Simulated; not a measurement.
For InSe (R3m, No. 160), LDA (plane waves, PAW) gives:

- lattice constant a = 3.973 Å
- c axis length = 24.386 Å
- enthalpy of formation = -0.477 eV/atom

Task: What does PBE-D3(BJ) (PAW) give for the same quantities?

Result: 
- lattice constant a: 4.037 Å (goes up by 1.6 %)
- lattice parameter c: 24.907 Å (goes up by 2.1 %)
- formation enthalpy: -0.480 eV/atom (moves by -0.003 eV/atom)

Changes are worked out from the printed values.

Unless a cell is named, each level is at its own relaxed cell (LDA 27.78, PBE-D3(BJ) 29.29 Å³/atom).

Levels without +SOC leave out spin–orbit coupling, which shifts energies and cells of such heavy elements.

The program's density-functional and Hartree–Fock values are scalar-relativistic unless marked +SOC, with PAW data made under PBE.
